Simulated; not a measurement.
# Na+ + HF (NaHF+): an exchange reaction of three atoms

Method: RKS PBE-D4/aug-cc-pVTZ; program: unnamed code.

### 1 Reference: HF by itself

input.yaml reads:

```yaml
crystal:
  periodic: [false, false, false]
  atoms:
    - { symbol: H, position_ang: [0.0, 0.0, 0.0] }
    - { symbol: F, position_ang: [0.91, 0.0, 0.0] }
basis:
  gaussian: { orbitals: aug-cc-pVTZ }
hamiltonian:
  xc: pbe
  dispersion: d4
output:
  forces: true
relax:
  f_tol: 0.003
  max_steps: 120
```

On the command line:

```console
dft run input.yaml --threads 1 --pin off --max-ram 2560MiB --backend cpu --events-out ev --progress --plain --runs-dir out
```

What time and memory should one allow on 1 thread of Arm Neoverse V2, shared host?

About 1.8 s, with a peak of 0.087 GiB.
